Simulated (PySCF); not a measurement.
A molecule has these computed properties:

| Property | Result |
|---|---|
| mean static polarisability (PBE/def2-TZVPD, PySCF; gas phase, geometry PBE0-D3(BJ)/def2-TZVP) | 60.4 bohr³ |
| highest occupied level (HF/def2-TZVPD, PySCF; gas phase, geometry PBE-D3(BJ)/def2-TZVP) | -10.28 eV |
| dipole moment (PBE/def2-TZVPD, PySCF; gas phase, geometry PBE0-D3(BJ)/def2-TZVP) | 0.79 D |
| mean static polarisability (ωB97X/def2-TZVPD, PySCF; gas phase, geometry PBE0-D3(BJ)/def2-TZVP) | 57.9 bohr³ |
| orbital gap (PBE/def2-TZVPD, PySCF; gas phase, geometry PBE0-D3(BJ)/def2-TZVP) | 3.01 eV |
| dipole moment (ωB97X/def2-TZVPD, PySCF; gas phase, geometry PBE0-D3(BJ)/def2-TZVP) | 0.92 D |
| dipole moment (HF/def2-TZVPD, PySCF; gas phase, geometry PBE-D3(BJ)/def2-TZVP) | 1.16 D |
| highest occupied level (ωB97X/def2-TZVPD, PySCF; gas phase, geometry PBE0-D3(BJ)/def2-TZVP) | -10.02 eV |
| orbital gap (ωB97X/def2-TZVPD, PySCF; gas phase, geometry PBE0-D3(BJ)/def2-TZVP) | 9.19 eV |

Problem. To which candidate do these values belong?
A) Cl2Si (SMILES Cl[Si]Cl)
B) ClNa (SMILES [Na][Cl])
C) ClSi⁺ (cation, charge +1; connectivity [Si]Cl)
D) AgCl (SMILES [Cl][Ag])

Solution. A, Cl2Si (SMILES Cl[Si]Cl). The others differ: ClSi⁺ (cation, charge +1; connectivity [Si]Cl) has mean static polarisability 32.4 bohr³ (PBE/def2-TZVPD, PySCF; gas phase, geometry PBE-D3(BJ)/def2-TZVPD) and highest occupied level -18.80 eV (HF/def2-TZVPD, PySCF; gas phase, geometry PBE-D3(BJ)/def2-TZVPD); AgCl (SMILES [Cl][Ag]) has dipole moment 6.17 D (ωB97X/def2-TZVPD, PySCF; gas phase, geometry PBE0-D3(BJ)/def2-TZVPD) and mean static polarisability 39.3 bohr³ (ωB97X/def2-TZVPD, PySCF; gas phase, geometry PBE0-D3(BJ)/def2-TZVPD); ClNa (SMILES [Na][Cl]) has dipole moment 8.57 D (PBE/def2-TZVPD, PySCF; gas phase, geometry PBE-D3(BJ)/def2-TZVPD) and mean static polarisability 36.5 bohr³ (PBE/def2-TZVPD, PySCF; gas phase, geometry PBE-D3(BJ)/def2-TZVPD).
